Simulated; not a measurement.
Start from `CSC1(F)CO1` and change one atom or group to get `FC1(Cl)CO1`.

PBE0-D4/def2-TZVP geometries, multiplicity 1. Each molecule was computed in one conformer, which needn't be the lowest.

| property | `CSC1(F)CO1` |
| --- | --- |
| LUMO energy (PBE/def2-TZVPP) / eV | -0.53 |
| HOMO–LUMO gap (B3LYP/def2-TZVPP) / eV | 6.98 |
| LUMO energy (PBE0/def2-TZVPP) / eV | 0.45 |
| HOMO–LUMO gap (ωB97M-V/def2-TZVPP) / eV | 11.61 |
| HOMO energy (B3LYP/def2-TZVPP) / eV | -6.82 |
| size of the dipole moment (PBE/def2-TZVPP) / D | 0.69 |

Q: What does the change do to each property? (An estimate is asked.)

A: the program gave:
```json
{"property": "LUMO energy (PBE/def2-TZVPP) / eV", "`FC1(Cl)CO1`": "-0.61", "shift": "-0.08"}
{"property": "HOMO–LUMO gap (B3LYP/def2-TZVPP) / eV", "`FC1(Cl)CO1`": "8.89", "shift": "1.91"}
{"property": "LUMO energy (PBE0/def2-TZVPP) / eV", "`FC1(Cl)CO1`": "0.53", "shift": "0.08"}
{"property": "HOMO–LUMO gap (ωB97M-V/def2-TZVPP) / eV", "`FC1(Cl)CO1`": "13.93", "shift": "2.32"}
{"property": "HOMO energy (B3LYP/def2-TZVPP) / eV", "`FC1(Cl)CO1`": "-8.68", "shift": "-1.86"}
{"property": "size of the dipole moment (PBE/def2-TZVPP) / D", "`FC1(Cl)CO1`": "2.09", "shift": "1.40"}
```

With PBE0 the HOMO falls by 1.88 eV and the LUMO rises by 0.08 eV, so the gap widens by about 1.96 eV. PBE moves the HOMO by -1.66 eV and ωB97M-V by -1.92 eV. The zero-point energy changes by -99.8 kJ/mol with -12 modes. Dipoles are sizes alone; their direction can turn.

B3LYP here is the variant with VWN-RPA as its local correlation; programs differ in this.

Positive LUMOs are unbound, so they and the gaps depend on the basis.

Wall times of runs on species here (7 to 11 atoms): PBE0-D4/def2-TZVPP single point (2 runs), 3.1 to 3.8 s each; B97M-V/def2-TZVPP single point (2 runs), 11 s each; wB97M-V/def2-TZVPP single point (2 runs), 12 to 14 s each; PBE0-D4/def2-TZVP relaxation (2 runs), 35 to 43 s each; PBE0-D4/def2-TZVP vibrational analysis (2 runs), 2 to 3.5 min each. They ran on 2 to 4 threads of Arm Neoverse V1 or Arm Neoverse V2. The hosts were shared with other jobs. The program was a development build.
